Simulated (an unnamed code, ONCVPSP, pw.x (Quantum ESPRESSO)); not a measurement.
From atom to crystal: ONCV potential for Ra

Ra, optimised norm-conserving Vanderbilt (ONCV), made with ONCVPSP 4.0.1.1 (patched build) (PBE, scalar-relativistic). Core [Xe] 4f14 5d10, reference 6s2 6p6 7s2. Waves: 6s+7s: rc 3.15 bohr, ncon 4, nbas 7, qcut 4.2 1/bohr, 2 projectors; 6p: rc 3.05 bohr, ncon 5, nbas 9, qcut 5.5 1/bohr, 2 projectors, debl 2.1 Ha; d scattering state at 0.29 Ha: rc 3.40 bohr, ncon 5, nbas 9, qcut 3.3 1/bohr, 3 projectors, debl 2.8 Ha. Local part: polynomial inside 2.65 bohr (lpopt 3, dvloc0 4 Ha). Core correction: Teter function fitted to the true core (icmod 2), fcfact 0.7.

In the d channel the program set the typed energies aside and used 0.050, 2.850, 5.650 Ha.

Atomic tests: cutoffs needed: 8.8 Ha and 11 Ha (the cutoffs (Ha) at which the residual kinetic energy of the hardest occupied pseudo-wave falls to 1 and 0.1 mHa per electron); ghost test: no bound ghost flagged; no localised positive-energy state flagged; largest excitation error: -6.1 meV (all-electron minus pseudo) for 6s2 6p6 7s0, out of 4 test configurations.

Crystal test: fcc Ra in pw.x 7.5, no spin, 9³ k-points, Fermi–Dirac smearing 0.01 Ry, cutoffs 50/200 Ry. The reference is all-electron LAPW (unnamed code) with the same functional, mesh and smearing; V0 and B0 come from Birch–Murnaghan fits to the pressures at five volumes. Errors are pseudo minus all-electron; Δ is the rms difference of the E(V) curves that follow from these fits, minima aligned, over ±6 % about the mean V0. Mesh and smearing are coarse, so the numbers serve the comparison and aren't converged zero-temperature values; the lattice is a test structure that the element need not adopt.

The all-electron pressure does not pass through zero within these volumes, so pressures are compared.

Problem. How far does the potential miss the all-electron equation of state?

Solution. mean pressure error (GPa): +0.09.

```json
{"V (Å³/atom)": "64.820", "P all-electron (GPa)": "0.85", "P pseudo (GPa)": "0.96"}
{"V (Å³/atom)": "66.526", "P all-electron (GPa)": "0.60", "P pseudo (GPa)": "0.70"}
{"V (Å³/atom)": "68.232", "P all-electron (GPa)": "0.38", "P pseudo (GPa)": "0.47"}
{"V (Å³/atom)": "69.938", "P all-electron (GPa)": "0.19", "P pseudo (GPa)": "0.27"}
{"V (Å³/atom)": "71.644", "P all-electron (GPa)": "0.01", "P pseudo (GPa)": "0.07"}
```

Problem. At the middle volume, how do free energy and pressure move when the wave cutoff is lowered (ecutrho kept at four times it)?

Solution.

```tsv
cutoff (Ry)	shift of F (meV/atom)	shift of P (GPa)
22	+17.8	-0.37
30	+0.1	+0.00
40	+0.0	+0.00
```

The run at the middle volume (35 k-points, 7 iterations) took about 26 s on one core of a shared host (Neoverse-N1, 64 threads, 124 GiB, load 52).
